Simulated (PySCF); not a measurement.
# C₃H₄F₂: core binding energies at several levels of theory

How much do the core binding energies of C₃H₄F₂ (`C=C(F)CF`) depend on the level of theory, and what does each level cost?

Computed with PySCF 2.14.0, with density-fitted response routines of our own, on a single molecule in the gas phase. Atoms are numbered from 0 throughout.

### 1 The starting structure

9 atoms, charge 0, multiplicity 1; geometry from: GFN2-xTB. The atoms were then displaced at random by about 0.01 Å, so the start is not that level's minimum.

Bonds of the start (Å): C0–C1 1.35, C1–F2 1.36, C1–C3 1.46, C3–F4 1.37, C0–H5 1.05, C0–H6 1.07, C3–H7 1.10, C3–H8 1.13.

### 2 Geometry optimisation at PBE0-D3(BJ)/def2-SVP

What the job is given:

```
{"job": {"xc": "PBE0", "basis": "def2-SVP", "d3": "d3bj", "grid": 1, "shake": 0.01, "kind": "geom"}, "charge": 0, "multiplicity": 1}
C      1.368060    -0.207590     0.375500
C      0.304630     0.352970    -0.235590
F      0.436090     1.420560    -1.063490
C     -1.095330    -0.055020    -0.152310
F     -1.284160    -1.138800     0.668280
H      1.210450    -1.022280     1.016930
H      2.348860     0.204580     0.231310
H     -1.488400    -0.338390    -1.144430
H     -1.742400     0.766820     0.270060
```

The run is started by

```bash
OMP_NUM_THREADS=1 python probes_run.py task.json out
```

The driver reads the jobs from task.json and runs them one after another.

The log of the run:

```text
step   0  E = -315.80345953  max force = 0.039983
step   1  E = -315.80342958  max force = 0.019365
step   2  E = -315.80580381  max force = 0.012356
step   3  E = -315.80655763  max force = 0.011235
step   4  E = -315.80735163  max force = 0.001905
step   5  E = -315.80743921  max force = 0.001443
step   6  E = -315.80752521  max force = 0.000648
step   7  E = -315.80761339  max force = 0.000666
step   8  E = -315.80763137  max force = 0.000494
step   9  E = -315.80763379  max force = 0.000189
optimisation converged
```

It took 16 s on 1 thread of Intel Xeon 6975P-C, shared host; peak memory 0.39 GiB.

Step by step:

| step | energy from step 0 (eV) | largest force component (eV/Å) |
| --- | --- | --- |
| 0 | 0.0000 | 2.0560 |
| 1 | 0.0008 | 0.9958 |
| 2 | -0.0638 | 0.6354 |
| 3 | -0.0843 | 0.5777 |
| 4 | -0.1059 | 0.0980 |
| 5 | -0.1083 | 0.0742 |
| 6 | -0.1106 | 0.0333 |
| 7 | -0.1130 | 0.0342 |
| 8 | -0.1135 | 0.0254 |
| 9 | -0.1136 | 0.0097 |

Distances of close pairs at the start and the end, largest changes first:

| bond | before (Å) | after (Å) | change (Å) |
| --- | --- | --- | --- |
| C0–H5 | 1.049 | 1.089 | +0.040 |
| C1–C3 | 1.461 | 1.495 | +0.034 |
| C0–C1 | 1.349 | 1.325 | -0.023 |
| C3–H8 | 1.128 | 1.105 | -0.023 |
| C1–F2 | 1.357 | 1.337 | -0.021 |
| C0–H6 | 1.074 | 1.091 | +0.017 |
| C3–F4 | 1.372 | 1.362 | -0.011 |
| C3–H7 | 1.104 | 1.105 | +0.001 |

The final coordinates are the input of the step that follows.

| at the end point | value |
| --- | --- |
| point group (found at 0.08 Å tolerance) | Cs |
| rotational constants (GHz, main isotopes) | 9.557, 3.828, 2.781 |
| dipole moment (D) | 0.45 |

### 3 Core-electron binding energies: SCAN, X2C

What the job is given:

```
{"job": {"kind": "xps"}, "charge": 0, "multiplicity": 1}
C      1.045430     0.374915     0.870989
C      0.372531     0.275429    -0.266660
F      0.810375     0.814860    -1.408446
C     -0.932563    -0.420846    -0.480917
F     -1.386469    -0.978058     0.675619
H      0.636038    -0.085740     1.769070
H      1.994838     0.909962     0.913953
H     -0.806626    -1.205711    -1.248892
H     -1.675461     0.303076    -0.862598
```

With the program's defaults for keys left out, this is: delta-SCF UKS SCAN, pcX-2 on the ionised atom, pcseg-1 elsewhere, spin-free X2C.

The log of the run:

```text
ground state, core basis on atom 0 (C), 121 functions
  cycle   1  E = -316.37903867  |g| = 5.91e-01
  cycle   2  E = -316.25600223  |g| = 9.71e-01
  cycle   3  E = -316.43667911  |g| = 1.61e-01
  cycle   4  E = -316.44283031  |g| = 5.47e-02
  cycle   5  E = -316.44334014  |g| = 2.35e-02
  cycle   6  E = -316.44345640  |g| = 3.47e-03
  cycle   7  E = -316.44345685  |g| = 1.04e-03
  cycle   8  E = -316.44345892  |g| = 5.58e-04
  cycle   9  E = -316.44345918  |g| = 1.10e-04
  E(ground) = -316.44102454 Eh
hole in C 1s of atom 0
  cycle   1  E = -305.19701649  |g| = 1.50e+00
  cycle   2  E = -304.51483458  |g| = 1.82e+00
  cycle   3  E = -305.67337199  |g| = 4.75e-01
  cycle   4  E = -305.72396601  |g| = 3.41e-01
  cycle   5  E = -305.76070370  |g| = 8.37e-02
  cycle   6  E = -305.76321856  |g| = 2.52e-02
  cycle   7  E = -305.76352999  |g| = 8.18e-03
  cycle   8  E = -305.76357362  |g| = 5.68e-03
  cycle   9  E = -305.76359585  |g| = 2.23e-03
  cycle  10  E = -305.76360243  |g| = 1.85e-03
  cycle  11  E = -305.76360452  |g| = 4.51e-04
  E(ion) = -305.76137126 Eh   <S^2> = 0.7827   hole on atom = 1.000   binding energy = 290.608 eV
ground state, core basis on atom 1 (C), 121 functions
  cycle   1  E = -316.44767346  |g| = 6.13e-02
  cycle   2  E = -316.44727423  |g| = 4.78e-02
  cycle   3  E = -316.44737329  |g| = 4.33e-02
  cycle   4  E = -316.44782072  |g| = 5.61e-03
  cycle   5  E = -316.44782844  |g| = 1.60e-03
  cycle   6  E = -316.44782845  |g| = 3.03e-04
  E(ground) = -316.44602159 Eh
hole in C 1s of atom 1
  cycle   1  E = -305.10609644  |g| = 1.51e+00
  cycle   2  E = -303.99410562  |g| = 2.16e+00
  cycle   3  E = -305.54973662  |g| = 5.37e-01
  cycle   4  E = -305.62764587  |g| = 2.94e-01
  cycle   5  E = -305.66304544  |g| = 1.00e-01
  cycle   6  E = -305.66621410  |g| = 4.21e-02
  cycle   7  E = -305.66691748  |g| = 1.24e-02
  cycle   8  E = -305.66704731  |g| = 7.88e-03
  cycle   9  E = -305.66713765  |g| = 5.55e-03
  cycle  10  E = -305.66720806  |g| = 3.70e-03
  cycle  11  E = -305.66725836  |g| = 2.24e-03
  cycle  12  E = -305.66727099  |g| = 6.48e-04
  cycle  13  E = -305.66727296  |g| = 1.81e-04
  E(ion) = -305.66556136 Eh   <S^2> = 0.8303   hole on atom = 1.000   binding energy = 293.351 eV
ground state, core basis on atom 2 (F), 121 functions
  cycle   1  E = -316.48658598  |g| = 1.19e-01
  cycle   2  E = -316.48560766  |g| = 8.45e-02
  cycle   3  E = -316.48564046  |g| = 8.02e-02
  cycle   4  E = -316.48684650  |g| = 1.11e-02
  cycle   5  E = -316.48687652  |g| = 7.62e-04
  cycle   6  E = -316.48687595  |g| = 2.91e-04
  E(ground) = -316.48635395 Eh
hole in F 1s of atom 2
  cycle   1  E = -290.10503656  |g| = 2.58e+00
  cycle   2  E = -289.73593176  |g| = 2.29e+00
  cycle   3  E = -290.72473003  |g| = 7.38e-01
  cycle   4  E = -290.83384370  |g| = 5.69e-01
  cycle   5  E = -290.99332073  |g| = 5.94e-02
  cycle   6  E = -290.99459504  |g| = 2.96e-02
  cycle   7  E = -290.99502542  |g| = 5.19e-03
  cycle   8  E = -290.99503878  |g| = 1.88e-03
  cycle   9  E = -290.99504087  |g| = 9.47e-04
  cycle  10  E = -290.99504308  |g| = 6.64e-04
  cycle  11  E = -290.99504493  |g| = 6.09e-04
  cycle  12  E = -290.99504677  |g| = 4.00e-04
  E(ion) = -291.00126247 Eh   <S^2> = 0.7579   hole on atom = 1.000   binding energy = 693.485 eV
ground state, core basis on atom 3 (C), 121 functions
  cycle   1  E = -316.44471469  |g| = 9.26e-02
  cycle   2  E = -316.44295515  |g| = 1.28e-01
  cycle   3  E = -316.44544449  |g| = 2.28e-02
  cycle   4  E = -316.44550422  |g| = 1.24e-02
  cycle   5  E = -316.44554415  |g| = 2.45e-03
  cycle   6  E = -316.44554554  |g| = 3.34e-04
  E(ground) = -316.44281930 Eh
hole in C 1s of atom 3
  cycle   1  E = -305.10032444  |g| = 1.50e+00
  cycle   2  E = -302.41867586  |g| = 2.54e+00
  cycle   3  E = -305.24989550  |g| = 9.98e-01
  cycle   4  E = -305.57048026  |g| = 4.43e-01
  cycle   5  E = -305.63064510  |g| = 1.76e-01
  cycle   6  E = -305.63873091  |g| = 8.93e-02
  cycle   7  E = -305.64246063  |g| = 3.28e-02
  cycle   8  E = -305.64300067  |g| = 7.70e-03
  cycle   9  E = -305.64302553  |g| = 4.54e-03
  cycle  10  E = -305.64303679  |g| = 1.83e-03
  cycle  11  E = -305.64304397  |g| = 1.13e-03
  cycle  12  E = -305.64305002  |g| = 8.92e-04
  cycle  13  E = -305.64305519  |g| = 7.09e-04
  cycle  14  E = -305.64306421  |g| = 3.28e-04
  E(ion) = -305.64117176 Eh   <S^2> = 0.7743   hole on atom = 1.000   binding energy = 293.928 eV
ground state, core basis on atom 4 (F), 121 functions
  cycle   1  E = -316.48665302  |g| = 1.17e-01
  cycle   2  E = -316.48636030  |g| = 5.71e-02
  cycle   3  E = -316.48623588  |g| = 6.35e-02
  cycle   4  E = -316.48680562  |g| = 8.95e-03
  cycle   5  E = -316.48682515  |g| = 1.53e-03
  cycle   6  E = -316.48682731  |g| = 2.31e-04
  E(ground) = -316.48601785 Eh
hole in F 1s of atom 4
  cycle   1  E = -290.12491596  |g| = 2.58e+00
  cycle   2  E = -288.66617121  |g| = 2.54e+00
  cycle   3  E = -290.34521862  |g| = 1.12e+00
  cycle   4  E = -290.96140223  |g| = 3.34e-01
  cycle   5  E = -290.96480651  |g| = 2.69e-01
  cycle   6  E = -291.00039364  |g| = 8.70e-02
  cycle   7  E = -291.00364564  |g| = 2.70e-02
  cycle   8  E = -291.00388498  |g| = 6.13e-03
  cycle   9  E = -291.00390020  |g| = 9.94e-04
  cycle  10  E = -291.00390007  |g| = 4.93e-04
  E(ion) = -291.00964275 Eh   <S^2> = 0.7568   hole on atom = 1.000   binding energy = 693.247 eV
```

Run time: 15 s. Hardware: 1 thread of Intel Xeon 6975P-C, shared host; peak memory 0.4 GiB.

Binding energies by hole, beside the orbital energy of the ground state; the difference holds orbital relaxation and, for a density functional, its self-interaction error:

| hole | stands for | environment | ΔSCF (eV) | −ε (eV) | ⟨S²⟩ |
| --- | --- | --- | --- | --- | --- |
| C1s on C0 | C0 | terminal =CH2 carbon | 290.61 | 273.7 | 0.783 |
| C1s on C1 | C1 | fully substituted alkene carbon bonded to F | 293.35 | 276.3 | 0.830 |
| F1s on F2 | F2 | vinylic fluorine | 693.48 | 667.5 | 0.758 |
| C1s on C3 | C3 | allylic sp3 CH2 bonded to F | 293.93 | 276.4 | 0.774 |
| F1s on F4 | F4 | fluorine on an sp3 carbon | 693.25 | 666.9 | 0.757 |

### 4 Core-electron binding energies: B3LYP, X2C

The job, as its differences from that of step 3:

```diff
@@ -1,2 +1,2 @@
-{"job": {"kind": "xps"}, "charge": 0, "multiplicity": 1}
+{"job": {"kind": "xps", "xc": "B3LYP"}, "charge": 0, "multiplicity": 1}
 C      1.045430     0.374915     0.870989
```

Method: delta-SCF UKS B3LYP, pcX-2 on the ionised atom, pcseg-1 elsewhere, spin-free X2C.

The log of the run:

```text
ground state, core basis on atom 0 (C), 121 functions
  cycle   1  E = -316.48040084  |g| = 6.10e-01
  cycle   2  E = -316.37391130  |g| = 9.54e-01
  cycle   3  E = -316.54758812  |g| = 1.00e-01
  cycle   4  E = -316.54976283  |g| = 4.36e-02
  cycle   5  E = -316.55012322  |g| = 1.27e-02
  cycle   6  E = -316.55015500  |g| = 3.17e-03
  cycle   7  E = -316.55015642  |g| = 2.94e-04
  E(ground) = -316.55005257 Eh
hole in C 1s of atom 0
  cycle   1  E = -305.30551731  |g| = 1.51e+00
  cycle   2  E = -304.76723715  |g| = 1.75e+00
  cycle   3  E = -305.81043752  |g| = 3.70e-01
  cycle   4  E = -305.84586402  |g| = 2.34e-01
  cycle   5  E = -305.86351062  |g| = 4.71e-02
  cycle   6  E = -305.86429654  |g| = 1.38e-02
  cycle   7  E = -305.86439705  |g| = 3.89e-03
  cycle   8  E = -305.86440926  |g| = 2.34e-03
  cycle   9  E = -305.86441444  |g| = 9.07e-04
  cycle  10  E = -305.86441550  |g| = 5.99e-04
  cycle  11  E = -305.86441634  |g| = 1.60e-04
  E(ion) = -305.86428234 Eh   <S^2> = 0.7662   hole on atom = 1.000   binding energy = 290.775 eV
ground state, core basis on atom 1 (C), 121 functions
  cycle   1  E = -316.55405668  |g| = 4.88e-02
  cycle   2  E = -316.55381400  |g| = 4.41e-02
  cycle   3  E = -316.55413214  |g| = 1.96e-02
  cycle   4  E = -316.55421097  |g| = 4.73e-03
  cycle   5  E = -316.55421631  |g| = 6.27e-04
  cycle   6  E = -316.55421751  |g| = 1.37e-04
  E(ground) = -316.55436437 Eh
hole in C 1s of atom 1
  cycle   1  E = -305.21695156  |g| = 1.52e+00
  cycle   2  E = -304.35598756  |g| = 2.03e+00
  cycle   3  E = -305.69551740  |g| = 4.34e-01
  cycle   4  E = -305.75201193  |g| = 2.10e-01
  cycle   5  E = -305.76924241  |g| = 4.77e-02
  cycle   6  E = -305.77001112  |g| = 1.89e-02
  cycle   7  E = -305.77016389  |g| = 4.87e-03
  cycle   8  E = -305.77019994  |g| = 3.35e-03
  cycle   9  E = -305.77022469  |g| = 2.01e-03
  cycle  10  E = -305.77023335  |g| = 9.80e-04
  cycle  11  E = -305.77023603  |g| = 3.20e-04
  E(ion) = -305.77034761 Eh   <S^2> = 0.7789   hole on atom = 1.000   binding energy = 293.448 eV
ground state, core basis on atom 2 (F), 121 functions
  cycle   1  E = -316.59886632  |g| = 8.51e-02
  cycle   2  E = -316.59853672  |g| = 6.17e-02
  cycle   3  E = -316.59886534  |g| = 3.91e-02
  cycle   4  E = -316.59907784  |g| = 2.92e-03
  cycle   5  E = -316.59908046  |g| = 8.68e-04
  cycle   6  E = -316.59908046  |g| = 1.16e-04
  E(ground) = -316.59899698 Eh
hole in F 1s of atom 2
  cycle   1  E = -290.22846229  |g| = 2.60e+00
  cycle   2  E = -290.08434310  |g| = 2.19e+00
  cycle   3  E = -291.00649676  |g| = 5.19e-01
  cycle   4  E = -291.03040509  |g| = 4.42e-01
  cycle   5  E = -291.12505093  |g| = 3.35e-02
  cycle   6  E = -291.12542096  |g| = 1.63e-02
  cycle   7  E = -291.12554238  |g| = 3.78e-03
  cycle   8  E = -291.12554753  |g| = 1.14e-03
  cycle   9  E = -291.12554783  |g| = 2.40e-04
  E(ion) = -291.12559131 Eh   <S^2> = 0.7548   hole on atom = 1.000   binding energy = 693.167 eV
ground state, core basis on atom 3 (C), 121 functions
  cycle   1  E = -316.55103602  |g| = 6.46e-02
  cycle   2  E = -316.55047678  |g| = 7.80e-02
  cycle   3  E = -316.55142765  |g| = 1.24e-02
  cycle   4  E = -316.55145219  |g| = 2.61e-03
  cycle   5  E = -316.55145321  |g| = 2.67e-04
  E(ground) = -316.55179915 Eh
hole in C 1s of atom 3
  cycle   1  E = -305.21045420  |g| = 1.51e+00
  cycle   2  E = -303.95354143  |g| = 2.10e+00
  cycle   3  E = -305.63404432  |g| = 5.14e-01
  cycle   4  E = -305.72679118  |g| = 2.46e-01
  cycle   5  E = -305.74523461  |g| = 7.99e-02
  cycle   6  E = -305.74736717  |g| = 2.19e-02
  cycle   7  E = -305.74761492  |g| = 5.20e-03
  cycle   8  E = -305.74763719  |g| = 4.14e-03
  cycle   9  E = -305.74764599  |g| = 1.38e-03
  cycle  10  E = -305.74764724  |g| = 5.46e-04
  cycle  11  E = -305.74764793  |g| = 4.05e-04
  E(ion) = -305.74798063 Eh   <S^2> = 0.7610   hole on atom = 1.000   binding energy = 293.987 eV
ground state, core basis on atom 4 (F), 121 functions
  cycle   1  E = -316.59894874  |g| = 8.40e-02
  cycle   2  E = -316.59868847  |g| = 5.52e-02
  cycle   3  E = -316.59889894  |g| = 3.92e-02
  cycle   4  E = -316.59912256  |g| = 4.46e-03
  cycle   5  E = -316.59912662  |g| = 6.51e-04
  cycle   6  E = -316.59912732  |g| = 7.48e-05
  E(ground) = -316.59897234 Eh
hole in F 1s of atom 4
  cycle   1  E = -290.24837840  |g| = 2.59e+00
  cycle   2  E = -290.22914576  |g| = 2.12e+00
  cycle   3  E = -291.10309313  |g| = 3.34e-01
  cycle   4  E = -291.11347067  |g| = 2.50e-01
  cycle   5  E = -291.13416314  |g| = 3.65e-02
  cycle   6  E = -291.13460030  |g| = 1.51e-02
  cycle   7  E = -291.13470920  |g| = 4.87e-03
  cycle   8  E = -291.13472079  |g| = 1.32e-03
  cycle   9  E = -291.13472216  |g| = 2.56e-04
  E(ion) = -291.13468722 Eh   <S^2> = 0.7547   hole on atom = 1.000   binding energy = 692.918 eV
```

Wall time 16 s (1 thread of Intel Xeon 6975P-C, shared host); peak memory 0.46 GiB.

Binding energies by hole, beside the orbital energy of the ground state; the difference holds orbital relaxation and, for a density functional, its self-interaction error:

| hole | stands for | environment | ΔSCF (eV) | −ε (eV) | ⟨S²⟩ |
| --- | --- | --- | --- | --- | --- |
| C1s on C0 | C0 | terminal =CH2 carbon | 290.77 | 277.1 | 0.766 |
| C1s on C1 | C1 | fully substituted alkene carbon bonded to F | 293.45 | 279.6 | 0.779 |
| F1s on F2 | F2 | vinylic fluorine | 693.17 | 672.9 | 0.755 |
| C1s on C3 | C3 | allylic sp3 CH2 bonded to F | 293.99 | 279.7 | 0.761 |
| F1s on F4 | F4 | fluorine on an sp3 carbon | 692.92 | 672.3 | 0.755 |

### 5 X-ray photoelectron lines: PBE0, X2C

The job, as its differences from that of step 4:

```diff
@@ -1,2 +1,2 @@
-{"job": {"kind": "xps", "xc": "B3LYP"}, "charge": 0, "multiplicity": 1}
+{"job": {"kind": "xps", "xc": "PBE0"}, "charge": 0, "multiplicity": 1}
 C      1.045430     0.374915     0.870989
```

With the program's defaults for keys left out, this is: delta-SCF UKS PBE0, pcX-2 on the ionised atom, pcseg-1 elsewhere, spin-free X2C.

The log of the run:

```text
ground state, core basis on atom 0 (C), 121 functions
  cycle   1  E = -316.14660132  |g| = 5.73e-01
  cycle   2  E = -316.07063543  |g| = 8.45e-01
  cycle   3  E = -316.20756749  |g| = 8.17e-02
  cycle   4  E = -316.20894987  |g| = 3.77e-02
  cycle   5  E = -316.20922478  |g| = 9.54e-03
  cycle   6  E = -316.20924280  |g| = 2.78e-03
  cycle   7  E = -316.20924517  |g| = 2.61e-04
  E(ground) = -316.20907039 Eh
hole in C 1s of atom 0
  cycle   1  E = -304.98598992  |g| = 1.51e+00
  cycle   2  E = -304.58291461  |g| = 1.63e+00
  cycle   3  E = -305.49580909  |g| = 3.49e-01
  cycle   4  E = -305.53118430  |g| = 1.98e-01
  cycle   5  E = -305.54400318  |g| = 3.98e-02
  cycle   6  E = -305.54457707  |g| = 1.18e-02
  cycle   7  E = -305.54466206  |g| = 3.87e-03
  cycle   8  E = -305.54468027  |g| = 2.59e-03
  cycle   9  E = -305.54469050  |g| = 1.08e-03
  cycle  10  E = -305.54469241  |g| = 6.34e-04
  cycle  11  E = -305.54469273  |g| = 1.73e-04
  E(ion) = -305.54448859 Eh   <S^2> = 0.7726   hole on atom = 1.000   binding energy = 290.198 eV
ground state, core basis on atom 1 (C), 121 functions
  cycle   1  E = -316.21431570  |g| = 6.38e-02
  cycle   2  E = -316.21408878  |g| = 4.26e-02
  cycle   3  E = -316.21429770  |g| = 2.90e-02
  cycle   4  E = -316.21448878  |g| = 3.99e-03
  cycle   5  E = -316.21449204  |g| = 3.79e-04
  E(ground) = -316.21454465 Eh
hole in C 1s of atom 1
  cycle   1  E = -304.89771921  |g| = 1.52e+00
  cycle   2  E = -304.20246716  |g| = 1.90e+00
  cycle   3  E = -305.38147027  |g| = 4.15e-01
  cycle   4  E = -305.43672834  |g| = 1.80e-01
  cycle   5  E = -305.44947193  |g| = 4.08e-02
  cycle   6  E = -305.45009862  |g| = 1.62e-02
  cycle   7  E = -305.45025009  |g| = 5.52e-03
  cycle   8  E = -305.45032498  |g| = 3.96e-03
  cycle   9  E = -305.45037998  |g| = 2.59e-03
  cycle  10  E = -305.45039601  |g| = 1.14e-03
  cycle  11  E = -305.45039863  |g| = 3.82e-04
  E(ion) = -305.45041482 Eh   <S^2> = 0.7955   hole on atom = 1.000   binding energy = 292.907 eV
ground state, core basis on atom 2 (F), 121 functions
  cycle   1  E = -316.25858697  |g| = 1.12e-01
  cycle   2  E = -316.25834669  |g| = 5.62e-02
  cycle   3  E = -316.25847228  |g| = 4.94e-02
  cycle   4  E = -316.25881927  |g| = 1.85e-03
  cycle   5  E = -316.25881977  |g| = 7.23e-04
  cycle   6  E = -316.25881951  |g| = 1.87e-04
  E(ground) = -316.25871784 Eh
hole in F 1s of atom 2
  cycle   1  E = -289.90602426  |g| = 2.60e+00
  cycle   2  E = -289.88364194  |g| = 2.08e+00
  cycle   3  E = -290.71532085  |g| = 4.58e-01
  cycle   4  E = -290.73679680  |g| = 3.79e-01
  cycle   5  E = -290.80581944  |g| = 2.84e-02
  cycle   6  E = -290.80610144  |g| = 1.25e-02
  cycle   7  E = -290.80617184  |g| = 3.13e-03
  cycle   8  E = -290.80617539  |g| = 9.45e-04
  cycle   9  E = -290.80617559  |g| = 2.21e-04
  E(ion) = -290.80617026 Eh   <S^2> = 0.7554   hole on atom = 1.000   binding energy = 692.599 eV
ground state, core basis on atom 3 (C), 121 functions
  cycle   1  E = -316.21055204  |g| = 8.62e-02
  cycle   2  E = -316.20984481  |g| = 9.30e-02
  cycle   3  E = -316.21116987  |g| = 1.75e-02
  cycle   4  E = -316.21121800  |g| = 2.95e-03
  cycle   5  E = -316.21122063  |g| = 6.11e-04
  cycle   6  E = -316.21122049  |g| = 1.82e-04
  E(ground) = -316.21145190 Eh
hole in C 1s of atom 3
  cycle   1  E = -304.89265611  |g| = 1.51e+00
  cycle   2  E = -304.36359537  |g| = 1.77e+00
  cycle   3  E = -305.36224607  |g| = 4.21e-01
  cycle   4  E = -305.40831371  |g| = 2.28e-01
  cycle   5  E = -305.42761294  |g| = 4.01e-02
  cycle   6  E = -305.42821792  |g| = 1.89e-02
  cycle   7  E = -305.42838168  |g| = 3.72e-03
  cycle   8  E = -305.42839164  |g| = 1.70e-03
  cycle   9  E = -305.42839494  |g| = 8.10e-04
  cycle  10  E = -305.42839562  |g| = 4.69e-04
  E(ion) = -305.42862366 Eh   <S^2> = 0.7645   hole on atom = 1.000   binding energy = 293.416 eV
ground state, core basis on atom 4 (F), 121 functions
  cycle   1  E = -316.25833965  |g| = 1.11e-01
  cycle   2  E = -316.25812330  |g| = 5.25e-02
  cycle   3  E = -316.25816962  |g| = 4.91e-02
  cycle   4  E = -316.25853618  |g| = 4.04e-03
  cycle   5  E = -316.25854017  |g| = 6.69e-04
  cycle   6  E = -316.25854033  |g| = 1.10e-04
  E(ground) = -316.25837225 Eh
hole in F 1s of atom 4
  cycle   1  E = -289.92576839  |g| = 2.59e+00
  cycle   2  E = -290.04112959  |g| = 1.99e+00
  cycle   3  E = -290.79519435  |g| = 2.77e-01
  cycle   4  E = -290.80236321  |g| = 1.91e-01
  cycle   5  E = -290.81498343  |g| = 2.26e-02
  cycle   6  E = -290.81515872  |g| = 9.55e-03
  cycle   7  E = -290.81520202  |g| = 2.96e-03
  cycle   8  E = -290.81520543  |g| = 8.65e-04
  cycle   9  E = -290.81520564  |g| = 2.06e-04
  E(ion) = -290.81512497 Eh   <S^2> = 0.7553   hole on atom = 1.000   binding energy = 692.346 eV
```

Wall time 15 s (1 thread of Intel Xeon 6975P-C, shared host); peak memory 0.46 GiB.

Binding energies by hole, beside the orbital energy of the ground state; the difference holds orbital relaxation and, for a density functional, its self-interaction error:

| hole | stands for | environment | ΔSCF (eV) | −ε (eV) | ⟨S²⟩ |
| --- | --- | --- | --- | --- | --- |
| C1s on C0 | C0 | terminal =CH2 carbon | 290.20 | 278.4 | 0.773 |
| C1s on C1 | C1 | fully substituted alkene carbon bonded to F | 292.91 | 281.0 | 0.795 |
| F1s on F2 | F2 | vinylic fluorine | 692.60 | 675.3 | 0.755 |
| C1s on C3 | C3 | allylic sp3 CH2 bonded to F | 293.42 | 281.0 | 0.765 |
| F1s on F4 | F4 | fluorine on an sp3 carbon | 692.35 | 674.8 | 0.755 |

[end of part 1 of 3]
